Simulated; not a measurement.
**Diamond-structure Si: width of the whole s-p valence band by level of theory**

No measured value is used here.

| level (code) | value (eV) |
|---|---|
| LDA | 11.97 |
| BLYP | 11.87 |
| PBE | 11.96 |
| PBEsol | 11.99 |
| RPBE | 11.95 |
| r²SCAN | (withheld) |
| B3LYP (VWN-RPA form) | 13.03 |
| HSE06 | (withheld) |
| PBE0 | 13.41 |
| r²SCAN0 | 13.77 |
| Hartree–Fock | (withheld) |

### Question
What belongs in the gaps?

### Answer

- r²SCAN, value (eV): 12.54
- HSE06, value (eV): 13.29
- Hartree–Fock, value (eV): 17.10

Widths are read from band energies on the run's k points.  Values are at the measured cell. Cutoffs and k meshes differ between the levels. The program's density-functional and Hartree–Fock values are scalar-relativistic unless marked +SOC, with PAW data made under PBE.
